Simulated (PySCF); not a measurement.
Input for PySCF: R-MP2/6-31G* on H2S (SMILES S), a point of a bond scan (R = 2.014 Å).

```python
from pyscf import gto, scf, dft, mp
from pyscf.data.elements import chemcore

mol = gto.M(
    atom='''
    S    -0.00036763    0.10310938    0.00000000
    H    -1.45077869   -1.29405632    0.00000000
    H     0.97319039   -0.82141573    0.00000000
    ''',
    basis='6-31g*',
    cart=True,
    charge=0, spin=0, verbose=3, max_memory=1800)
mf = scf.RHF(mol)
mf.conv_tol = 1e-8
mf.max_cycle = 100
mf.kernel()
if not mf.converged:
    mf = mf.newton().run(mf.mo_coeff, mf.mo_occ)
pt = mp.MP2(mf, frozen=chemcore(mol)).run()
```

Output:

```
converged SCF energy = -398.570736199001
E(RMP2) = -398.704373544792  E_corr = -0.133637345790759
E(SCS-RMP2) = -398.709141317527  E_corr = -0.138405118526169
```

The run converged.

Cost: around 0.15 core-seconds (rough).
